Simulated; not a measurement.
Ideal-gas functions of `B[N]B` radical at 400 K and 1 bar, from a frequency run at PBE0-D4/def2-TZVP.

Molar mass 39.66 g/mol, point group D2h (symmetry number 4), electronic degeneracy 2, moments of inertia 4.385, 55.817, 60.201 u Å². Harmonic wavenumbers (cm⁻¹, unscaled): 127, 167, 226, 735, 871, 940, 966, 970, 1137, 1185, 1547, 2516, 2526, 2585, 2589.

Use S(trans) = R[1.5 ln M + 2.5 ln T − 1.1517]; rotational temperatures θ = 24.2544 K / I; S(rot) = R[ln(√π/σ · √(T³/θAθBθC)) + 1.5]; for each mode x = 1.438777 ν̃/T, S = R[x/(eˣ − 1) − ln(1 − e⁻ˣ)] and H = RT x/(eˣ − 1); 1 cm⁻¹ = 0.0119627 kJ/mol; R = 8.31446 J/(mol·K).

By hand: the entropy, in J/(mol·K).

Translation 160.9. Rotation: θ = 5.5312, 0.4345, 0.4029 K, giving 80.6. Vibration, mode by mode: 14.90, 12.68, 10.26, 2.30, 1.56, 1.28, 1.18, 1.17, 0.72, 0.62, 0.21, 0.01, 0.01, 0.01, 0.01, in all 46.9. Electronic 5.8. Sum 294.2 J/(mol·K).

By hand: H − E and G − E in kJ/mol, counted from the electronic energy.

Zero-point energy ½ × 19087 × 0.0119627 = 114.2; thermal vibration 10.0; translation, rotation and pV give 4 RT = 13.3. H − E = 137.5 kJ/mol, and G − E = 137.5 − 400 × 294.2/1000 = 19.8 kJ/mol.

Vibration gives 16 % of the entropy, 14.9 J/(mol·K) of it from the mode under 150 cm⁻¹: soft modes count most, and the harmonic formula is weakest for them.

Wall times of runs on this molecule (7 atoms): PBE0-D4/def2-TZVP relaxation, 8 s; PBE0-D4/def2-TZVP vibrational analysis, 41 s. They ran on 2 threads (processor not recorded). The program was a development build.
